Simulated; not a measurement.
Consider the substitution at a C–N bond: `C=C=CN` + H–F → `C=C=CF` + NH₃.

Gas-phase electronic energies from the program, PBE0-D4/def2-TZVP geometries. CCSD(T)/CBS adds triple-zeta CCSD(T) − MP2 to the extrapolated MP2 energy (def2 sets, frozen cores). This one scheme is used for every species. DFT in def2-TZVPP. HSE06 is defined as in plane-wave codes. One conformer a species, not always the lowest.

```csv
level,ΔE (kJ/mol),difference from CCSD(T)/CBS
revPBE-D4,36.6,-1.3
r2SCANh-D4,32.9,-5.0
HSE06-D4,37.5,-0.4
CAM-B3LYP-D4,28.9,-9.0
ωB97M-V,29.7,-8.2
PBE-QIDH,40.6,2.7
revPBE,28.1,-9.8
BHLYP,28.9,-9.0
CAM-B3LYP,26.5,-11.4
RPA@PBE/def2-TZVPP,29.1,-8.8
HF/def2-SVP,27.4,-10.5
MP2/def2-SVP,41.3,3.4
CCSD/def2-SVP,31.9,-6.0
CCSD(T)/def2-SVP,32.3,-5.6
CCSD/def2-TZVPP,33.4,-4.5
SCS-MP2/def2-QZVPP,39.2,1.3
CCSD(T)/CBS,37.9,0
```

Largest T1 diagnostic among the species: 0.013.

The D4 term adds +4.4 kJ/mol with B3LYP and +2.4 kJ/mol with PBE0; it sums over pairs of atoms, weighted by their polarisabilities, and B3LYP, whose exchange is more repulsive, gets the larger term. From PBE to PBE0 (25 % exact exchange), in def2-TZVPP and without D4, ΔE moves by +4.2 kJ/mol.

B3LYP here is the variant with VWN-RPA as its local correlation; programs differ in this.

CCSD(T)/CBS has its own doubt, a few kJ/mol and more with outer-core shells, so smaller differences from it don't rank the levels.

Wall times of runs on species here (2 to 9 atoms): revPBE-D4/def2-TZVPP single point (4 runs), 0.15 to 1.9 s each; PBE-D4/def2-TZVPP single point (4 runs), 0.2 to 2.3 s each; CCSD(T)/def2-QZVPP single point (2 runs), 0.75 to 10 s each; PBE0-D4/def2-TZVP vibrational analysis (4 runs), 1.2 to 98 s each. They ran on 2 threads of AMD EPYC 7R13 or Arm Neoverse V1 (where recorded). Some hosts were shared, and the program was a development build.
